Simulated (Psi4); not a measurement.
# PBE0/6-31G(d) (spherical functions) run of C4H8O (tetrahydrofuran), part 2 of 2

Psi4 1.11.

**3. The doublet cation**

Contents of c4h8o.json:

```json
{
 "schema_name": "qcschema_input",
 "schema_version": 1,
 "molecule": {
  "schema_name": "qcschema_molecule",
  "schema_version": 2,
  "symbols": ["C", "C", "C", "O", "C", "H", "H", "H", "H", "H", "H", "H", "H"],
  "geometry": [-1.47956107, 1.21256167, 0.64953666, -0.35232054, -1.29185457, 1.51274466, 1.00663821, -2.15239806, -0.86762996, 1.80266644, 0.07802679, -2.12926781, 0.61119412, 2.222488, -1.04227844, -1.94014402, 2.49047006, 2.20030261, -3.20000553, 0.88346586, -0.44756274, -1.75854134, -2.65060545, 2.16579621, 1.00106352, -0.97855688, 3.04312046, 2.6627186, -3.32542665, -0.47934793, -0.26877575, -3.22646169, -2.1037943, -0.08683292, 3.43786535, -2.56048441, 2.00190027, 3.30042557, 0.05884607],
  "molecular_charge": 1,
  "molecular_multiplicity": 2,
  "fix_symmetry": "c1"
 },
 "driver": "gradient",
 "model": {
  "method": "pbe0",
  "basis": "6-31G*"
 },
 "keywords": {
  "reference": "uks",
  "puream": true,
  "e_convergence": 1e-09,
  "d_convergence": 1e-08,
  "scf_type": "pk",
  "dft_radial_points": 99,
  "dft_spherical_points": 590,
  "maxiter": 100
 }
}
```

On the command line:

```sh
$ psi4 --qcschema c4h8o.json -n 1 --memory 1600MB
```

stdout:

```text
Psi4 1.11 release

gradient() will perform analytic gradient computation.

   => Loading Basis Set <=

    Name: 6-31G*
    Role: ORBITAL
    Keyword: BASIS

         ---------------------------------------------------------
                                   SCF
                              UKS Reference
                        1 Threads,   1525 MiB Core
         ---------------------------------------------------------

  ==> Geometry <==

    Molecular point group: c1
    Full point group: C1

    Geometry (in Bohr), charge = 1, multiplicity = 2:

       Center              X                  Y                   Z               Mass
    ------------   -----------------  -----------------  -----------------  -----------------
         C           -1.821841210063     1.197736929691     1.053900025122    12.000000000000
         C           -0.694600680063    -1.306679310309     1.917108025122    12.000000000000
         C            0.664358069937    -2.167222800309    -0.463266594878    12.000000000000
         O            1.460386299937     0.063202049691    -1.724904444878    15.994914619570
         C            0.268913979937     2.207663259691    -0.637915074878    12.000000000000
         H           -2.282424160063     2.475645319691     2.604665975122     1.007825032230
         H           -3.542285670063     0.868641119691    -0.043199374878     1.007825032230
         H           -2.100821480063    -2.665430190309     2.570159575122     1.007825032230
         H            0.658783379937    -0.993381620309     3.447483825122     1.007825032230
         H            2.320438459937    -3.340251390309    -0.074984564878     1.007825032230
         H           -0.611055890063    -3.241286430309    -1.699430934878     1.007825032230
         H           -0.429113060063     3.423040609691    -2.156121044878     1.007825032230
         H            1.659620129937     3.285600829691     0.463209435122     1.007825032230

  Running in c1 symmetry.

  Rotational constants: A =      0.23958  B =      0.23625  C =      0.13534 [cm^-1]
  Rotational constants: A =   7182.56204  B =   7082.50167  C =   4057.39908 [MHz]
  Nuclear repulsion =  191.672028031990351

  Charge       = 1
  Multiplicity = 2
  Electrons    = 39
  Nalpha       = 20
  Nbeta        = 19

  ==> Algorithm <==

  SCF Algorithm Type is PK.
  DIIS enabled.
  MOM disabled.
  Fractional occupation disabled.
  Guess Type is SAD.
  Energy threshold   = 1.00e-09
  Density threshold  = 1.00e-08
  Integral threshold = 1.00e-12

  ==> Primary Basis <==

  Basis Set: 6-31G*
    Blend: 6-31G*
    Number of shells: 46
    Number of basis functions: 86
    Number of Cartesian functions: 91
    Spherical Harmonics?: true
    Max angular momentum: 2

  ==> DFT Potential <==

   => LibXC <=

    Version 7.1.2

   => Composite Functional: PBE0 <=

    PBE0 Hyb-GGA Exchange-Correlation Functional

    Deriv               =              1
    GGA                 =           TRUE
    Meta                =          FALSE

    Exchange Hybrid     =           TRUE
    MP2 Hybrid          =          FALSE

   => Exchange Functionals <=

    0.7500   Perdew, Burke & Ernzerhof

   => Exact (HF) Exchange <=

    0.2500               HF

   => Correlation Functionals <=

    1.0000   Perdew, Burke & Ernzerhof

   => LibXC Density Thresholds  <==

    XC_HYB_GGA_XC_PBEH:  1.00E-15

   => Molecular Quadrature <=

    Radial Scheme          =       TREUTLER
    Pruning Scheme         =           NONE
    Nuclear Scheme         =       TREUTLER

    Blocking Scheme        =         OCTREE
    BS radius alpha        =              1
    Pruning alpha          =              1
    Radial Points          =             99
    Spherical Points       =            590
    Total Points           =         702961
    Total Blocks           =           4924
    Max Points             =            256
    Max Functions          =             86
    Weights Tolerance      =       1.00E-15

  ==> Integral Setup <==

  Using in-core PK algorithm.
   Calculation information:
      Number of atoms:                  13
      Number of AO shells:              46
      Number of primitives:            107
      Number of atomic orbitals:        91
      Number of basis functions:        86

      Integral cutoff                 1.00e-12
      Number of threads:                 1

  Performing in-core PK
  Using 13998822 doubles for integral storage.
  We computed 574201 shell quartets total.
  Whereas there are 584821 unique shell quartets.

  ==> DiskJK: Disk-Based J/K Matrices <==

    J tasked:                  Yes
    K tasked:                  Yes
    wK tasked:                  No
    Memory [MiB]:              417
    Schwarz Cutoff:          1E-12

  Cached 33.3% of DFT collocation blocks in 0.519 [GiB].

  Minimum eigenvalue in the overlap matrix is 4.7135656303E-03.
  Reciprocal condition number of the overlap matrix is 8.1723395976E-04.
    Using symmetric orthogonalization.

  ==> Pre-Iterations <==

  SCF Guess: Superposition of Atomic Densities via on-the-fly atomic UHF (no occupation information).

   -------------------------
    Irrep   Nso     Nmo
   -------------------------
     A         86      86
   -------------------------
    Total      86      86
   -------------------------

  ==> Iterations <==

                        Total Energy        Delta E     RMS |[F,P]|

   @UKS iter SAD:  -231.77116529372307   -2.31771e+02   0.00000e+00
   @UKS iter   1:  -231.68157733433392    8.95880e-02   6.41923e-03 ADIIS/DIIS
   @UKS iter   2:  -231.24868324109516    4.32894e-01   1.14033e-02 ADIIS/DIIS
   @UKS iter   3:  -231.79019828773247   -5.41515e-01   3.83481e-03 ADIIS/DIIS
   @UKS iter   4:  -231.83340902822061   -4.32107e-02   1.09949e-03 ADIIS/DIIS
   @UKS iter   5:  -231.83682728711759   -3.41826e-03   7.07383e-04 ADIIS/DIIS
   @UKS iter   6:  -231.83823068547991   -1.40340e-03   2.08619e-04 ADIIS/DIIS
   @UKS iter   7:  -231.83839907745531   -1.68392e-04   4.59440e-05 DIIS
   @UKS iter   8:  -231.83840858741698   -9.50996e-06   7.91982e-06 DIIS
   @UKS iter   9:  -231.83840906249202   -4.75075e-07   1.77466e-06 DIIS
   @UKS iter  10:  -231.83840909398518   -3.14932e-08   3.86245e-07 DIIS
   @UKS iter  11:  -231.83840909496769   -9.82510e-10   5.95424e-08 DIIS
   @UKS iter  12:  -231.83840909499116   -2.34763e-11   3.27650e-08 DIIS
   @UKS iter  13:  -231.83840909499528   -4.12115e-12   1.73448e-08 DIIS
   @UKS iter  14:  -231.83840909499651   -1.22213e-12   3.41222e-09 DIIS
  Energy and wave function converged.

  ==> Post-Iterations <==

   Electrons on quadrature grid:
      Nalpha   =   20.0000017044 ; deviation = 1.704e-06
      Nbeta    =   19.0000018427 ; deviation = 1.843e-06
      Ntotal   =   39.0000035471 ; deviation = 3.547e-06

   @Spin Contamination Metric:   4.316744638E-03
   @S^2 Expected:                7.500000000E-01
   @S^2 Observed:                7.543167446E-01
   @S   Expected:                5.000000000E-01
   @S   Observed:                5.000000000E-01

    Orbital Energies [Eh]
    ---------------------

    Alpha Occupied:

       1A    -19.601935     2A    -10.517326     3A    -10.517313
       4A    -10.432820     5A    -10.432629     6A     -1.406405
       7A     -1.040526     8A     -1.023584     9A     -0.851976
      10A     -0.850014    11A     -0.801088    12A     -0.769995
      13A     -0.721745    14A     -0.685056    15A     -0.662203
      16A     -0.617706    17A     -0.584076    18A     -0.576647
      19A     -0.572659    20A     -0.551941

    Alpha Virtual:

      21A     -0.112921    22A     -0.092840    23A     -0.078509
      24A     -0.062217    25A     -0.044199    26A     -0.030004
      27A     -0.016568    28A      0.006863    29A      0.025987
      30A      0.030046    31A      0.045888    32A      0.059676
      33A      0.080075    34A      0.308793    35A      0.327033
      36A      0.333193    37A      0.336503    38A      0.345883
      39A      0.385824    40A      0.447459    41A      0.468814
      42A      0.512340    43A      0.534533    44A      0.566318
      45A      0.610640    46A      0.635830    47A      0.641136
      48A      0.673345    49A      0.696105    50A      0.706553
      51A      0.711946    52A      0.743898    53A      0.775927
      54A      0.782413    55A      0.900247    56A      0.900491
      57A      0.905455    58A      1.054476    59A      1.145723
      60A      1.187626    61A      1.230570    62A      1.293081
      63A      1.425395    64A      1.520366    65A      1.568601
      66A      1.606470    67A      1.637714    68A      1.664166
      69A      1.758863    70A      1.788984    71A      1.800499
      72A      1.817111    73A      1.860894    74A      1.909719
      75A      1.993088    76A      2.004446    77A      2.087445
      78A      2.170429    79A      2.218186    80A      2.237157
      81A      2.292474    82A      2.341325    83A      2.416803
      84A      2.490939    85A      2.520935    86A      2.709278

    Beta Occupied:

       1A    -19.581020     2A    -10.517116     3A    -10.517100
       4A    -10.432663     5A    -10.432471     6A     -1.362361
       7A     -1.033216     8A     -1.015833     9A     -0.844243
      10A     -0.838698    11A     -0.758689    12A     -0.756133
      13A     -0.697009    14A     -0.665539    15A     -0.634250
      16A     -0.608485    17A     -0.582613    18A     -0.570044
      19A     -0.547008

    Beta Virtual:

      20A     -0.423902    21A     -0.105174    22A     -0.087439
      23A     -0.072063    24A     -0.055919    25A     -0.038807
      26A     -0.022670    27A     -0.013281    28A      0.008044
      29A      0.030097    30A      0.031940    31A      0.046994
      32A      0.062794    33A      0.084573    34A      0.317853
      35A      0.332771    36A      0.334381    37A      0.339401
      38A      0.349833    39A      0.387853    40A      0.449761
      41A      0.470063    42A      0.514462    43A      0.539897
      44A      0.576486    45A      0.628594    46A      0.648619
      47A      0.663330    48A      0.678453    49A      0.705806
      50A      0.711213    51A      0.718602    52A      0.746624
      53A      0.779134    54A      0.783758    55A      0.906209
      56A      0.909535    57A      0.933327    58A      1.062662
      59A      1.157331    60A      1.194145    61A      1.244733
      62A      1.302581    63A      1.432222    64A      1.523233
      65A      1.587823    66A      1.608378    67A      1.659318
      68A      1.665467    69A      1.775372    70A      1.790395
      71A      1.810782    72A      1.820013    73A      1.864946
      74A      1.914847    75A      2.003170    76A      2.011264
      77A      2.113553    78A      2.173824    79A      2.227733
      80A      2.243760    81A      2.302760    82A      2.342325
      83A      2.425988    84A      2.493416    85A      2.528279
      86A      2.713523

    Final Occupation by Irrep:
              A
    DOCC [    19 ]
    SOCC [     1 ]
    NA   [    20 ]
    NB   [    19 ]

  @UKS Final Energy:  -231.83840909499651

   => Energetics <=

    Nuclear Repulsion Energy =            191.6720280319903509
    One-Electron Energy =                -683.6696091676381002
    Two-Electron Energy =                 284.9983419712181103
    DFT Exchange-Correlation Energy =     -24.8391699305668574
    Empirical Dispersion Energy =           0.0000000000000000
    VV10 Nonlocal Energy =                  0.0000000000000000
    Total Energy =                       -231.8384090949965071

  UHF NO Occupations:
  HONO-2 :   18  A 1.9995486
  HONO-1 :   19  A 1.9989360
  HONO-0 :   20  A 1.0000000
  LUNO+0 :   21  A 0.0010640
  LUNO+1 :   22  A 0.0004514
  LUNO+2 :   23  A 0.0002424
  LUNO+3 :   24  A 0.0001812

Computation Completed

Properties will be evaluated at   0.000000,   0.000000,   0.000000 [a0]

Properties computed using the SCF density matrix

 Multipole Moments:

 ------------------------------------------------------------------------------------
     Multipole            Electronic (a.u.)      Nuclear  (a.u.)        Total (a.u.)
 ------------------------------------------------------------------------------------

 L = 1.  Multiply by 2.5417464519 to convert [e a0] to [Debye]
 Dipole X            :          2.1262707           -2.1427869           -0.0165162
 Dipole Y            :          0.0920245           -0.0928169           -0.0007924
 Dipole Z            :         -2.5113820            2.5315056            0.0201236
 Magnitude           :                                                    0.0260456

 ------------------------------------------------------------------------------------

	total time  =         38 seconds =       0.63 minutes

         ------------------------------------------------------------
                                   SCF GRAD
         ------------------------------------------------------------

  ==> Geometry <==

    Molecular point group: c1
    Full point group: C1

    Geometry (in Bohr), charge = 1, multiplicity = 2:

       Center              X                  Y                   Z               Mass
    ------------   -----------------  -----------------  -----------------  -----------------
         C           -1.821841210063     1.197736929691     1.053900025122    12.000000000000
         C           -0.694600680063    -1.306679310309     1.917108025122    12.000000000000
         C            0.664358069937    -2.167222800309    -0.463266594878    12.000000000000
         O            1.460386299937     0.063202049691    -1.724904444878    15.994914619570
         C            0.268913979937     2.207663259691    -0.637915074878    12.000000000000
         H           -2.282424160063     2.475645319691     2.604665975122     1.007825032230
         H           -3.542285670063     0.868641119691    -0.043199374878     1.007825032230
         H           -2.100821480063    -2.665430190309     2.570159575122     1.007825032230
         H            0.658783379937    -0.993381620309     3.447483825122     1.007825032230
         H            2.320438459937    -3.340251390309    -0.074984564878     1.007825032230
         H           -0.611055890063    -3.241286430309    -1.699430934878     1.007825032230
         H           -0.429113060063     3.423040609691    -2.156121044878     1.007825032230
         H            1.659620129937     3.285600829691     0.463209435122     1.007825032230

  Nuclear repulsion =  191.672028031990351

  ==> Basis Set <==

  Basis Set: 6-31G*
    Blend: 6-31G*
    Number of shells: 46
    Number of basis functions: 86
    Number of Cartesian functions: 91
    Spherical Harmonics?: true
    Max angular momentum: 2

  ==> DirectJKGrad: Integral-Direct SCF Gradients <==

    Gradient:                    1
    J tasked:                  Yes
    K tasked:                  Yes
    wK tasked:                  No
    Integrals threads:           1
    Schwarz Cutoff:          1E-12

  ==> DFT Potential <==

   => LibXC <=

    Version 7.1.2

   => Composite Functional: PBE0 <=

    PBE0 Hyb-GGA Exchange-Correlation Functional

    Deriv               =              1
    GGA                 =           TRUE
    Meta                =          FALSE

    Exchange Hybrid     =           TRUE
    MP2 Hybrid          =          FALSE

   => Exchange Functionals <=

    0.7500   Perdew, Burke & Ernzerhof

   => Exact (HF) Exchange <=

    0.2500               HF

   => Correlation Functionals <=

    1.0000   Perdew, Burke & Ernzerhof

   => LibXC Density Thresholds  <==

    XC_HYB_GGA_XC_PBEH:  1.00E-15

   => Molecular Quadrature <=

    Radial Scheme          =       TREUTLER
    Pruning Scheme         =           NONE
    Nuclear Scheme         =       TREUTLER

    Blocking Scheme        =         OCTREE
    BS radius alpha        =              1
    Pruning alpha          =              1
    Radial Points          =             99
    Spherical Points       =            590
    Total Points           =         702961
    Total Blocks           =           4924
    Max Points             =            256
    Max Functions          =             86
    Weights Tolerance      =       1.00E-15

  -Total Gradient:
     Atom            X                  Y                   Z
    ------   -----------------  -----------------  -----------------
       1        0.000583880963     0.003893725682    -0.002820534774
       2        0.002796441418    -0.003764661389    -0.001172577976
       3       -0.001223015747    -0.003258508279    -0.027942275914
       4        0.000836337489     0.000056080789    -0.001033009824
       5        0.027642851295     0.004394486499    -0.003192983273
       6       -0.001090522007    -0.001035379205    -0.000233509542
       7        0.001406377943    -0.002309632819     0.002253691567
       8        0.000371670935     0.000995795379     0.001088089045
       9       -0.002535997448     0.002258713153    -0.000923158545
      10       -0.006683940279     0.001978101175     0.011021802570
      11       -0.000337365938    -0.000873070708     0.012289276599
      12       -0.009679204823    -0.002680662161     0.008290231489
      13       -0.012085492658     0.000345177491     0.002372615354

	total time  =          6 seconds =       0.10 minutes

    Psi4 run time: 0:00:44.66
```

Run time: 46 s. Hardware: 1 thread of Intel Xeon 6975P-C (Granite Rapids), shared host; peak memory 0.91 GiB.

**4. Summary of results**

What follows sums up all 2 parts.

At PBE0/6-31G* (spherical functions):

| quantity | value |
| --- | --- |
| singlet C4H8O: total energy | -232.17472 Eh |
| singlet C4H8O: dipole moment | 1.79 D |
| singlet C4H8O: HOMO energy | -6.74 eV |
| singlet C4H8O: LUMO energy | 2.74 eV |
| singlet C4H8O: HOMO–LUMO gap | 9.48 eV |
| singlet C4H8O: largest force on an atom | 0.128 eV/Å |
| doublet cation: total energy | -231.83841 Eh |
| doublet cation: HOMO energy (highest over α and β) | -14.88 eV |
| doublet cation: LUMO energy (lowest over α and β) | -11.53 eV |
| doublet cation: ⟨S²⟩ | 0.754 |
| doublet cation: largest force on an atom | 1.449 eV/Å |
| vertical ionisation energy (to the doublet cation) | 9.152 eV |

In words: The vertical ionisation energy comes to 9.15 eV (883 kJ/mol). The negative HOMO energy of the first species, 6.74 eV, lies 2.41 eV below that difference.
